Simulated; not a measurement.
Input (CCSD(T,core; 1s of Na to Cl frozen)/cc-pwCVTZ):

Input:
```yaml
crystal:
  periodic: [false, false, false]
  atoms:
    - {symbol: C, position_ang: [0.15843431, -0.00360145, 0.66878908]}
    - {symbol: Cl, position_ang: [-0.06875929, 1.47284799, -0.15074332]}
    - {symbol: Cl, position_ang: [-0.03583858, -1.47140540, -0.17439705]}
    - {symbol: H, position_ang: [0.82755792, -0.00291530, 1.51465181]}
basis:
  gaussian:
    orbitals: cc-pwCVTZ.json
magnetization: {spin_polarized: true, initial_magnetization: 1}
correlation: {method: ccsd_t, frozen_orbitals: {C: 0, Cl: 1, H: 0}}
```

From its output:

```
integrals: 0.90 GiB planned
1040 factors; integrals over basis functions are off by at most 1.1e-3 eV
mean field: 0.64 GiB planned
mean field evaluation 1: about -26052.4325 eV, gradient 1.1e1 eV
mean field evaluation 2: about -26052.4354 eV, gradient 1.1e1 eV
mean field evaluation 4: about -26053.5191 eV, gradient 2.7e0 eV
mean field evaluation 8: about -26053.6163 eV, gradient 2.1e-1 eV
mean field evaluation 16: about -26053.5947 eV, gradient 8.7e-1 eV
mean field -26053.61751585 eV, -957.4527839312 hartree, gradient 3.4e-6 eV, S^2 0.769629; 0 other end points of the search recorded, 0 dependent functions left out
2 core orbitals not correlated
reference -26053.61751585 eV, -957.4527839312 hartree; 19, 18 occupied and 154, 155 virtual orbitals, 1040 factors
Unfinished report: …
Error: with its amplitudes the run needs 2.27 GiB of memory by its plan, which may be too low or too high, and 2.13 GiB are given; with 4 as "diis_vectors", this plan would fit. The run may then fail to converge or may end on another solution, and other counts may fit too
```

The unrestricted Hartree–Fock reference converged, but the run stopped before the coupled-cluster iterations because its plan needed 2.27 GiB and only 2.13 GiB were given. This is a limit of the job's memory, not a failure of CCSD(T) for this molecule; no correlation energy was obtained.
